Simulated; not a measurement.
Debugging a search for lower mean-field states of CHNS, SMILES N#CS (unnamed code's Python interface).

`chns.py`
```python
'''Does a wider search find a lower mean-field state of CHNS?'''

import dft as az
import numpy as np


def main() -> None:
    molecule = (
        az.Crystal.molecule()
        .atom('N', [1.0043, -0.2402, 1.494])
        .atom('C', [0.3711, -0.2945, 0.4829])
        .atom('S', [-0.5103, -0.405, -0.9818])
        .atom('H', [-0.8096, 0.8793, -1.0154])
    )
    symbols = [site.symbol for site in molecule.cartesian_sites]

    start = np.array([site.position_ang for site in molecule.cartesian_sites])
    for factor in [1.0, 1.5]:
        xyz = (start - start.mean(axis=0)) * factor
        scaled = az.Crystal.molecule()
        for symbol, place in zip(symbols, xyz):
            scaled = scaled.atom(symbol, place.tolist())
        model = (
            scaled.calculation()
            .basis(gaussian='6-31G*')
            .functional('pbe0')
            .kpoints(2, 2, 2)
            .spin('collinear')  # spin-polarised run
        )
        for search in ('off', 'standard'):
            try:
                report = model.scf(lower_state_search=search).run(threads=1).report
            except az.DftError as error:
                print(f'x{factor} search {search}: {type(error).__name__}')
                continue
            state = report['mean_field']['state']
            print(f'all distances x{factor}, search {search:8s} E = {report["free_energy_ev"]:.5f} eV  <S^2> = {abs(state["spin_squared"]):.3f}  other states met: {len(report["mean_field"]["others"])}')


if __name__ == '__main__':
    main()
```

Running `python chns.py` prints:
```text
x1.0 search off: RefusalError
x1.0 search standard: RefusalError
x1.5 search off: RefusalError
x1.5 search standard: RefusalError
```

What is wrong, and how is it mended?

The fault: a molecule in a Gaussian basis takes no k-points. The change:

```diff
--- before
+++ after
@@ -26,3 +26,2 @@
             .functional('pbe0')
-            .kpoints(2, 2, 2)
             .spin('collinear')  # spin-polarised run
```

With that change:

Running `python chns.py` prints:
```text
all distances x1.0, search off      E = -13370.11561 eV  <S^2> = 0.000  other states met: 0
all distances x1.0, search standard E = -13370.11561 eV  <S^2> = 0.000  other states met: 0
all distances x1.5, search off      E = -13357.64531 eV  <S^2> = 0.000  other states met: 0
all distances x1.5, search standard E = -13358.67235 eV  <S^2> = 1.711  other states met: 13
```

Caveats:
- Total energies depend on the basis set; only differences at equal settings carry meaning.
- The count of other states can hold repeated and symmetry-equivalent ends of the search; scaling all distances is a test, and for more than two atoms no physical path.
- The structure is a rough, unrelaxed start.
- The expectation value of S² is noticeably off S(S+1) in at least one run, so that state is spin-contaminated.
- Hardware and time: 12 s on 1 thread of Intel(R) Xeon(R) Platinum 8488C (Sapphire Rapids), on a shared host, peak memory 0.2 GiB.
